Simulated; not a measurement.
System: graphite. Method: RPBE (PAW).

Settings: plane-wave cutoff 520 eV, 24×24×8 k mesh (along the axes of the cell as run), Fermi–Dirac smearing 0.05 eV, scalar-relativistic PAW data made under PBE.

Response to compression and expansion:

Shape and atoms are relaxed at each volume.

```tsv
V (Å³/atom)	P (GPa)	c (Å)
12.428	0.11	9.358
12.687	0.06	9.552
12.946	-0.01	9.745
13.205	-0.01	9.940
13.464	-0.04	10.134
```

Note: RPBE has no dispersion term and hardly binds the layers, so all these cells have layers much farther apart than in real graphite. The minimum is very shallow, and pressures of about 0.01 GPa are no larger than the stress left after relaxation, so their sign and order mean little.
